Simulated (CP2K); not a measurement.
# MNDOD run of C2HF2O+ (SMILES [O+]#CC(F)F)

Aim: the vertical singlet–triplet gap of C2HF2O+ at MNDOD, from 2 runs. 

The calculation is run with CP2K 2026.2.

2 further runs of the same task are left out: 1 that didn't finish, 1 set aside as unsound or not needed.

## 1. Starting point

C2HF2O+: 6 atoms, total charge +1, spin state singlet. SMILES: `[O+]#CC(F)F`. Geometry: relaxed at GFN2-xTB.

Bond lengths: O1–C2 1.101 Å, C2–C3 1.487 Å, C3–F4 1.328 Å, C3–F5 1.328 Å, C3–H6 1.126 Å. Angles: O1–C2–C3 178.1°, C2–C3–F4 109.2°, C2–C3–F5 109.1°, F4–C3–F5 110.8°, C2–C3–H6 108.6°, F4–C3–H6 109.5°, F5–C3–H6 109.5°.

## 2. Energy and gradient at MNDOD

Contents of molecule.inp:

```
&GLOBAL
  PROJECT_NAME molecule
  RUN_TYPE ENERGY_FORCE
  PRINT_LEVEL MEDIUM
&END GLOBAL
&FORCE_EVAL
  METHOD QUICKSTEP
  &DFT
    CHARGE 1
    &QS
      METHOD MNDOD
      EPS_DEFAULT 1.0E-10
      &SE
        &COULOMB
          CUTOFF [angstrom] 50
          RC_RANGE [angstrom] 0
        &END COULOMB
        &EXCHANGE
          CUTOFF [angstrom] 50
          RC_RANGE [angstrom] 0
        &END EXCHANGE
      &END SE
    &END QS
    &POISSON
      PERIODIC NONE
      POISSON_SOLVER ANALYTIC
    &END POISSON
    &SCF
      SCF_GUESS ATOMIC
      EPS_SCF 1.0E-06
      MAX_SCF 80
      ADDED_MOS 4
      &DIAGONALIZATION
        ALGORITHM STANDARD
      &END DIAGONALIZATION
      &MIXING
        METHOD DIRECT_P_MIXING
        ALPHA 0.4
      &END MIXING
    &END SCF
    &PRINT
      &MOMENTS
        PERIODIC F
        REFERENCE COM
        MAX_MOMENT 1
      &END MOMENTS
      &MO ON
        ENERGIES T
        OCCUPATION_NUMBERS T
        NDIGITS 6
        &EACH
          QS_SCF 0
        &END EACH
        ADD_LAST NUMERIC
      &END MO
      &HIRSHFELD OFF
      &END HIRSHFELD
    &END PRINT
  &END DFT
  &SUBSYS
    &CELL
      ABC 10.1 11.1 9.8
      PERIODIC NONE
    &END CELL
    &COORD
      O      0.465450    -1.990730     0.542440
      C      0.222310    -0.955890     0.253920
      C     -0.102610     0.454570    -0.088660
      F     -1.300550     0.501570    -0.659340
      F      0.828580     0.929270    -0.908460
      H     -0.113180     1.061200     0.860100
    &END COORD
    &TOPOLOGY
      &CENTER_COORDINATES
      &END CENTER_COORDINATES
    &END TOPOLOGY
  &END SUBSYS
  &PRINT
    &FORCES ON
    &END FORCES
  &END PRINT
&END FORCE_EVAL
```

Started as:

```bash
$ OMP_NUM_THREADS=1 cp2k.psmp -i molecule.inp > molecule.out 2>&1
```

The log of the run:

```text
CP2K| version string:                                       CP2K version 2026.2
[...]
 GLOBAL| Method name                                                        CP2K
[...]
 GLOBAL| Run type                                                   ENERGY_FORCE
[...]
                             - Atoms:                                          6
[...]
                             - Spherical basis functions:                     21
[...]
 Number of electrons:                                                         28
[...]
     1 P_Mix/Diag. 0.40E+00    0.0     0.74236109       -50.0763326621 -5.01E+01
[...]
    15 DIIS/Diag.  0.33E-06    0.0     0.00000076       -56.6272909560 -1.65E-10
  *** SCF run converged in    15 steps ***
  Core-core repulsion energy [eV]:                           2162.05614024097349
  Core Hamiltonian energy [eV]:                             -2528.20947858685986
  Two-electron integral energy [eV]:                        -2349.50722523174909
  Electronic energy [eV]:                                   -3702.96309120273509
  Total energy [eV]:                                        -1540.90695096176114
  Atomic reference energy [eV]:                              1545.44491296087676
  Heat of formation [kcal/mol]:                               104.64789803117938
[...]
 SE_DIPOLE| Moment [Debye]         -1.03685634       2.95617811      -3.79956509
 SE_DIPOLE| Derivative [a.u.]       0.00000000       0.00000000       0.00000000
 ENERGY| Total FORCE_EVAL ( QS ) energy [hartree]            -56.627290956044291
 FORCES| Atomic forces [hartree/bohr]
 FORCES|   Atom     x               y               z               |f|
 FORCES|      1  3.09365889E-02 -1.31513559E-01  3.69504626E-02   1.40065076E-01
 FORCES|      2 -1.69800268E-02  7.11337997E-02 -2.07970944E-02   7.60319532E-02
 FORCES|      3 -8.21172049E-03  4.90085904E-02  8.66344486E-03   5.04413478E-02
 FORCES|      4 -1.93854497E-02  1.09569015E-03 -1.86268762E-02   2.69064437E-02
 FORCES|      5  1.23738267E-02  7.48342196E-03 -2.20695822E-02   2.63852165E-02
 FORCES|      6  1.26678133E-03  2.79205713E-03  1.58796453E-02   1.61729234E-02
 FORCES| Sum     7.77156117E-16 -7.21644966E-16  3.33066907E-16
 FORCES| Total atomic force                                       1.11160994E-15
[...]
```

Run time: 0.26 s. Hardware: 1 thread of Arm Neoverse V1, shared host.

## 3. The triplet

Contents of molecule.inp:

```
&GLOBAL
    PROJECT molecule
    RUN_TYPE ENERGY_FORCE
    PRINT_LEVEL MEDIUM
&END GLOBAL

&FORCE_EVAL
    METHOD QUICKSTEP
    &DFT
        CHARGE 1
        MULTIPLICITY 3
        UNRESTRICTED_KOHN_SHAM T
        &QS
            METHOD MNDOD
            EPS_DEFAULT 1.0E-10
            &SE
                &COULOMB
                    CUTOFF [angstrom] 50
                    RC_RANGE [angstrom] 0
                &END COULOMB
                &EXCHANGE
                    CUTOFF [angstrom] 50
                    RC_RANGE [angstrom] 0
                &END EXCHANGE
            &END SE
        &END QS
        ! no periodic images
        &POISSON
            PERIODIC NONE
            POISSON_SOLVER ANALYTIC
        &END POISSON
        ! SCF settings
        &SCF
            SCF_GUESS ATOMIC
            EPS_SCF 1.0E-06
            MAX_SCF 100
            ADDED_MOS 2
            &DIAGONALIZATION
                ALGORITHM STANDARD
            &END DIAGONALIZATION
            &MIXING
                METHOD DIRECT_P_MIXING
                ALPHA 0.4
            &END MIXING
        &END SCF
        &PRINT
            &MOMENTS
                PERIODIC F
                REFERENCE COM
                MAX_MOMENT 1
            &END MOMENTS
            &MO ON
                ENERGIES T
                OCCUPATION_NUMBERS T
                NDIGITS 6
                &EACH
                    QS_SCF 0
                &END EACH
                ADD_LAST NUMERIC
            &END MO
            &HIRSHFELD OFF
            &END HIRSHFELD
        &END PRINT
    &END DFT
    ! atoms, cell and kinds
    &SUBSYS
        ! vacuum box
        &CELL
            ABC 10.1 11.1 9.8
            PERIODIC NONE
        &END CELL
        &COORD
            O      0.465450    -1.990730     0.542440
            C      0.222310    -0.955890     0.253920
            C     -0.102610     0.454570    -0.088660
            F     -1.300550     0.501570    -0.659340
            F      0.828580     0.929270    -0.908460
            H     -0.113180     1.061200     0.860100
        &END COORD
        &TOPOLOGY
            &CENTER_COORDINATES
            &END CENTER_COORDINATES
        &END TOPOLOGY
    &END SUBSYS
    ! extra output
    &PRINT
        &FORCES ON
        &END FORCES
    &END PRINT
&END FORCE_EVAL
```

Started as:

```bash
$ OMP_NUM_THREADS=1 cp2k.psmp -i molecule.inp -o molecule.out
```

The log of the run:

```text
CP2K| version string:                                       CP2K version 2026.2
[...]
 GLOBAL| Method name                                                        CP2K
[...]
 GLOBAL| Run type                                                   ENERGY_FORCE
[...]
                             - Atoms:                                          6
[...]
                             - Spherical basis functions:                     21
[...]
 Number of electrons:                                                         15
[...]
     1 P_Mix/Diag. 0.40E+00    0.0     0.37482892       -50.0763326621 -5.01E+01
[...]
    39 DIIS/Diag.  0.30E-06    0.0     0.00000047       -56.4189488606 -4.33E-12
  *** SCF run converged in    39 steps ***
  Core-core repulsion energy [eV]:                           2162.05614024097349
  Core Hamiltonian energy [eV]:                             -2507.22001533118100
  Two-electron integral energy [eV]:                        -2380.14759827620583
  Electronic energy [eV]:                                   -3697.29381446928437
  Total energy [eV]:                                        -1535.23767422831065
  Atomic reference energy [eV]:                              1545.44491296087676
  Heat of formation [kcal/mol]:                               235.38453567342847
[...]
 SE_DIPOLE| Moment [Debye]          0.36257345      -3.09995716      -2.22802482
 SE_DIPOLE| Derivative [a.u.]       0.00000000       0.00000000       0.00000000
 ENERGY| Total FORCE_EVAL ( QS ) energy [hartree]            -56.418948860569131
 FORCES| Atomic forces [hartree/bohr]
 FORCES|   Atom     x               y               z               |f|
 FORCES|      1  5.30186998E-02 -2.30337794E-01  5.48742271E-02   2.42647198E-01
 FORCES|      2 -5.17546109E-02  2.38548933E-01 -2.88074335E-02   2.45792598E-01
 FORCES|      3  6.76375855E-03 -7.46433163E-02 -7.51667798E-02   1.06148094E-01
 FORCES|      4 -5.18416457E-03  1.88245882E-02 -5.91157477E-04   1.95343326E-02
 FORCES|      5 -3.07688325E-03  1.93030665E-02 -5.96713361E-04   1.95558598E-02
 FORCES|      6  2.33200332E-04  2.83045226E-02  5.02878570E-02   5.77067496E-02
 FORCES| Sum     0.00000000E+00 -1.66533454E-15  6.66133815E-16
 FORCES| Total atomic force                                       1.79362019E-15
[...]
```

Wall time 0.32 s (1 thread of Arm Neoverse V1, shared host).

## 4. Results

At MNDOD:

| quantity | value |
| --- | --- |
| singlet: total energy | -56.62729 Eh |
| singlet: HOMO energy | -20.29 eV |
| singlet: LUMO energy | -7.88 eV |
| singlet: HOMO–LUMO gap | 12.41 eV |
| singlet: heat of formation at this unrelaxed shape | 104.6 kcal/mol |
| singlet: largest force on an atom | 7.202 eV/Å |
| triplet: total energy | -56.41895 Eh |
| triplet: HOMO energy (highest over α and β) | -14.71 eV |
| triplet: LUMO energy (lowest over α and β) | -13.59 eV |
| triplet: heat of formation at this unrelaxed shape | 235.4 kcal/mol |
| triplet: largest force on an atom | 12.639 eV/Å |
| vertical energy of the triplet above the singlet | 5.669 eV |

In words: At this shape the triplet lies 5.67 eV (131 kcal/mol) above the singlet. 
